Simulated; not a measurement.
Consider the formal exchange of groups at a C–N bond: `NC1=CS1` + `CF` → `FCC1=CS1` + NH₃.

Calculated with an electronic-structure code (gas phase, PBE0-D4/def2-TZVP geometries, no zero-point term in ΔE). CCSD(T)/CBS adds triple-zeta CCSD(T) − MP2 to the extrapolated MP2 energy (def2 sets, frozen cores). This one scheme is used for every species. DFT in def2-TZVPP. One conformer a species, not always the lowest.

`NC1=CS1`:

```xyz
7

N     1.217    0.132    0.215
C    -0.089   -0.129    0.044
C    -1.310    0.235   -0.108
S    -1.097   -1.609    0.075
H     1.854   -0.619    0.010
H     1.539    1.052   -0.039
H    -2.114    0.938   -0.197
```

`CF`:

```xyz
5

C    -0.010   -0.037    0.047
F     0.218    0.806   -1.017
H    -0.218   -1.041   -0.330
H    -0.867    0.329    0.616
H     0.877   -0.057    0.684
```

`FCC1=CS1`:

Z-matrix (Å, degrees):
```
C
C 1 1.463
F 1 1.376 2 111.1
H 1 1.096 2 109.6 3 -119.3
H 1 1.094 2 109.8 3 120.3
S 2 1.843 1 138.1 3 59.5
C 2 1.276 1 152.7 3 -134.0
H 7 1.076 2 150.9 1 4.7
```

NH₃:

Z-matrix (Å, degrees):
```
N
H 1 1.013
H 1 1.013 2 107.1
H 1 1.013 2 107.1 3 -114.5
```

| level | ΔE (kJ/mol) |
| --- | --- |
| PBE0-D4 | -3.7 |
| CCSD/CBS(def2) | -15.9 |

Task: What does CCSD(T)/CBS give? (An estimate is asked.)

Result: Computed: -16.7 kJ/mol. The listed levels differ from it by 13.0, 0.8 kJ/mol.

Task: What do rigid-rotor, harmonic-oscillator terms from PBE0-D4/def2-TZVP frequencies (298.15 K, 1 bar) make of the CCSD(T)/CBS value? (Best estimate.)

Result: the program gave: ΔZPE = -1.7 kJ/mol, ΔH = -16.8 kJ/mol, ΔS = -5 J/(mol·K), ΔG = -15.3 kJ/mol.

Largest T1 diagnostic among the species: 0.013.

At CCSD(T), def2-SVP lies +9.6 kJ/mol from the extrapolated value and def2-TZVPP −0.5 kJ/mol. Leaving LDA and LC-ωPBE aside and taking each functional with its dispersion term where it has one, the values, not all of them listed here, spread over 6.7 kJ/mol, from ωB97M-V to PBE-D4. LDA lies +5.7 kJ/mol from PBE without D4. In def2-TZVPP, CCSD(T) changes the Hartree–Fock value by −11.0 kJ/mol (the triples alone add −0.8 kJ/mol) and MP2 changes it by −9.2 kJ/mol.

CCSD(T)/CBS has its own doubt, a few kJ/mol and more with outer-core shells, so smaller differences from it don't rank the levels.

Wall-clock times of runs on species here (4 to 8 atoms): CCSD(T)/def2-SVP single point (4 runs), 0.25 to 4.2 s each; PBE-D4/def2-TZVPP single point (4 runs), 0.7 to 2.8 s each; LC-wPBE/def2-TZVPP single point (3 runs), 0.75 to 2.9 s each; wB97M-V/def2-TZVPP single point (4 runs), 1.9 to 13 s each; PBE0-D4/def2-TZVP relaxation (4 runs), 2.4 to 41 s each; PBE0-D4/def2-TZVP vibrational analysis (4 runs), 7.5 s to 2.3 min each. They ran on 2 threads of various AMD EPYC and Arm Neoverse processors (where recorded). Some hosts were shared with other jobs. The program was a development build.
